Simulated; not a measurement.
Results of r²SCAN (plane waves, PAW) for antifluorite Na₂Se.

Numerical settings: plane-wave cutoff 560 eV, 10×10×10 k mesh, Fermi–Dirac smearing 0.01 eV, scalar-relativistic PAW data made under PBE.

Cell (relaxed at this level):

Space group Fm-3m (No. 225); a = b = c = 6.783 Å, α = β = γ = 90.00°

| atom | site | symmetry | x | y | z |
|---|---|---|---|---|---|
| Na | 8c | -43m | 0.2500 | 0.2500 | 0.2500 |
| Se | 4a | m-3m | 0.0000 | 0.0000 | 0.0000 |
(The calculation used a cell of 3 atoms; values per cell refer to that cell.)

Problem. Give the computed band gap.

Solution. 
band gap: 2.66 eV (direct)

Spin–orbit coupling is not included.

Static lattice: no zero-point or thermal effects.

Computing time: around 18 core-seconds (rough).
